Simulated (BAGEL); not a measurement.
**CH5BS− (SMILES [BH2-]SC) at UHF/STO-3G (density fitting with qzvpp-jkfit)**

What is the vertical doublet–quartet gap of CH5BS− at UHF/STO-3G (density fitting with qzvpp-jkfit)? 

The calculation is run with BAGEL 1.2.2.

1 further run of the same task is left out (set aside as unsound or not needed).

## Step 1: Starting point

CH5BS−: 8 atoms, total charge -1, spin state doublet. SMILES: `[BH2-]SC`. The shape is that of a GFN2-xTB optimisation.

Bond lengths: B1–S2 1.760 Å, B1–H4 1.195 Å, B1–H5 1.193 Å, C3–H6 1.082 Å, C3–H7 1.081 Å, C3–H8 1.082 Å. Angles: S2–B1–H4 121.1°, S2–B1–H5 120.2°, H4–B1–H5 118.6°, H6–C3–H7 112.6°, H6–C3–H8 112.4°, H7–C3–H8 112.6°. A long bond or contact: S2–C3 2.175 Å.

## Step 2: A single-point energy at UHF/STO-3G (density fitting with qzvpp-jkfit)

The input, calc.json:

```json
{ "bagel" : [

{
  "title" : "molecule",
  "basis" : "sto-3g",
  "df_basis" : "qzvpp-jkfit",
  "angstrom" : true,
  "geometry" : [
    { "atom" : "B", "xyz" : [   -0.944180,    1.016160,   -0.999290 ] },
    { "atom" : "S", "xyz" : [    0.679900,    0.337000,   -1.004870 ] },
    { "atom" : "C", "xyz" : [    0.807640,   -0.844480,    0.816650 ] },
    { "atom" : "H", "xyz" : [   -1.903120,    0.325970,   -1.179850 ] },
    { "atom" : "H", "xyz" : [   -1.104760,    2.187800,   -0.842700 ] },
    { "atom" : "H", "xyz" : [    0.706170,   -0.144060,    1.635140 ] },
    { "atom" : "H", "xyz" : [    1.772590,   -1.331700,    0.803180 ] },
    { "atom" : "H", "xyz" : [   -0.014250,   -1.546690,    0.771740 ] }
  ]
},
{
  "title" : "uhf",
  "charge" : -1,
  "nopen" : 1
},
{
  "title" : "print",
  "file" : "orbitals.molden",
  "orbitals" : true
}

]}
```

On the command line:

```sh
$ BAGEL_NUM_THREADS=1 BAGEL calc.json > calc.out
```

Standard output:

```text
* using 1 threads per process

  ===============================================================
  ===============================================================

  *** Geometry ***

  { "atom" : "B", "xyz" : [     -1.784242,      1.920264,     -1.888384 ] },
  { "atom" : "S", "xyz" : [      1.284825,      0.636838,     -1.898929 ] },
  { "atom" : "C", "xyz" : [      1.526218,     -1.595836,      1.543245 ] },
  { "atom" : "H", "xyz" : [     -3.596376,      0.615994,     -2.229593 ] },
  { "atom" : "H", "xyz" : [     -2.087694,      4.134343,     -1.592472 ] },
  { "atom" : "H", "xyz" : [      1.334468,     -0.272234,      3.089967 ] },
  { "atom" : "H", "xyz" : [      3.349710,     -2.516548,      1.517790 ] },
  { "atom" : "H", "xyz" : [     -0.026929,     -2.922821,      1.458377 ] },

  Number of auxiliary basis functions:      368

  Since a DF basis is specified, we compute 2- and 3-index integrals:
    o Being stored without compression. Storage requirement is 0.002 GB

  Number of basis functions:       24
  Number of electrons      :       32

    * METHOD: MOLECULE                             0.09

  *** Open-shell HF ***

  === Nuclear Repulsion ===
    87.6148761818

      * DIIS with orbital gradients will be used.

  === UHF iteration (sto-3g) ===
      0       -457.56533306          0.02847812           0.02
      1       -457.62909367          0.00827564           0.02
      2       -457.63814898          0.00287544           0.02
      3       -457.64130978          0.00196478           0.02
      4       -457.64362186          0.00153595           0.02
      5       -457.64633625          0.00041353           0.02
      6       -457.64638264          0.00018891           0.02
      7       -457.64641845          0.00008612           0.02
      8       -457.64642286          0.00005916           0.02
      9       -457.64642913          0.00003236           0.02
     10       -457.64643067          0.00000673           0.02
     11       -457.64643075          0.00000429           0.02
     12       -457.64643079          0.00000171           0.02
     13       -457.64643080          0.00000065           0.02
     14       -457.64643080          0.00000040           0.02
     15       -457.64643080          0.00000022           0.02
     16       -457.64643080          0.00000010           0.02
     17       -457.64643080          0.00000007           0.02
     18       -457.64643080          0.00000005           0.02
     19       -457.64643080          0.00000003           0.02
     20       -457.64643080          0.00000001           0.02
    * SCF iteration converged.

    * S^2 (UHF) is 0.9227

    * Permanent dipole moment:
           (   -1.287744,     0.881053,    -0.569383) a.u.

    * METHOD: UHF                                  0.42

    * METHOD: PRINT                                0.00

  ===============================================================
```

Run time: 0.65 s. Hardware: 1 thread of Arm Neoverse V1, shared host.

## Step 3: The quartet

The input, input.json:

```json
{ "bagel" : [

{
  "title" : "molecule",
  "basis" : "sto-3g",
  "df_basis" : "qzvpp-jkfit",
  "angstrom" : "true",
  "geometry" : [
    { "atom" : "B", "xyz" : [      -0.944180,       1.016160,      -0.999290 ] },
    { "atom" : "S", "xyz" : [       0.679900,       0.337000,      -1.004870 ] },
    { "atom" : "C", "xyz" : [       0.807640,      -0.844480,       0.816650 ] },
    { "atom" : "H", "xyz" : [      -1.903120,       0.325970,      -1.179850 ] },
    { "atom" : "H", "xyz" : [      -1.104760,       2.187800,      -0.842700 ] },
    { "atom" : "H", "xyz" : [       0.706170,      -0.144060,       1.635140 ] },
    { "atom" : "H", "xyz" : [       1.772590,      -1.331700,       0.803180 ] },
    { "atom" : "H", "xyz" : [      -0.014250,      -1.546690,       0.771740 ] }
  ]
},

{ "title" : "uhf", "charge" : -1, "nopen" : 3 },

{ "title" : "print", "file" : "orbitals.molden", "orbitals" : "true" }

]}
```

On the command line:

```sh
$ BAGEL_NUM_THREADS=1 BAGEL input.json > input.out
```

Standard output:

```text
* using 1 threads per process

  ===============================================================
  ===============================================================

  *** Geometry ***

  { "atom" : "B", "xyz" : [     -1.784242,      1.920264,     -1.888384 ] },
  { "atom" : "S", "xyz" : [      1.284825,      0.636838,     -1.898929 ] },
  { "atom" : "C", "xyz" : [      1.526218,     -1.595836,      1.543245 ] },
  { "atom" : "H", "xyz" : [     -3.596376,      0.615994,     -2.229593 ] },
  { "atom" : "H", "xyz" : [     -2.087694,      4.134343,     -1.592472 ] },
  { "atom" : "H", "xyz" : [      1.334468,     -0.272234,      3.089967 ] },
  { "atom" : "H", "xyz" : [      3.349710,     -2.516548,      1.517790 ] },
  { "atom" : "H", "xyz" : [     -0.026929,     -2.922821,      1.458377 ] },

  Number of auxiliary basis functions:      368

  Since a DF basis is specified, we compute 2- and 3-index integrals:
    o Being stored without compression. Storage requirement is 0.002 GB

  Number of basis functions:       24
  Number of electrons      :       32

    * METHOD: MOLECULE                             0.09

  *** Open-shell HF ***

  === Nuclear Repulsion ===
    87.6148761818

      * DIIS with orbital gradients will be used.

  === UHF iteration (sto-3g) ===
      0       -457.47081022          0.02382196           0.02
      1       -457.51793979          0.00633088           0.01
      2       -457.52287486          0.00225825           0.01
      3       -457.52417612          0.00052615           0.01
      4       -457.52438479          0.00024569           0.01
      5       -457.52447154          0.00013430           0.01
      6       -457.52449216          0.00007323           0.01
      7       -457.52449416          0.00003827           0.01
      8       -457.52449756          0.00001238           0.01
      9       -457.52449795          0.00000480           0.01
     10       -457.52449797          0.00000168           0.01
     11       -457.52449797          0.00000090           0.01
     12       -457.52449797          0.00000035           0.01
     13       -457.52449797          0.00000012           0.01
     14       -457.52449797          0.00000009           0.01
     15       -457.52449797          0.00000005           0.01
     16       -457.52449797          0.00000002           0.01
     17       -457.52449797          0.00000001           0.01
     18       -457.52449797          0.00000001           0.01
    * SCF iteration converged.

    * S^2 (UHF) is 3.7649

    * Permanent dipole moment:
           (   -1.573494,     0.780403,    -0.203311) a.u.

    * METHOD: UHF                                  0.33

    * METHOD: PRINT                                0.00

  ===============================================================
```

Run time: 0.54 s. Hardware: 1 thread of Arm Neoverse V1, shared host.

## Step 4: What came out

Level: UHF/STO-3G (density fitting with qzvpp-jkfit).

| quantity | value |
| --- | --- |
| doublet: total energy | -457.64643 Eh |
| doublet: ⟨S²⟩ | 0.923 |
| quartet: total energy | -457.52450 Eh |
| quartet: ⟨S²⟩ | 3.765 |
| vertical energy of the quartet above the doublet | 3.318 eV |

In words: At this shape the quartet lies 3.32 eV (77 kcal/mol) above the doublet. In a minimal basis such a difference can be off by several eV, whatever the method. ⟨S²⟩ (doublet) is 0.92 where a pure doublet has 0.75: the reference is spin-contaminated.
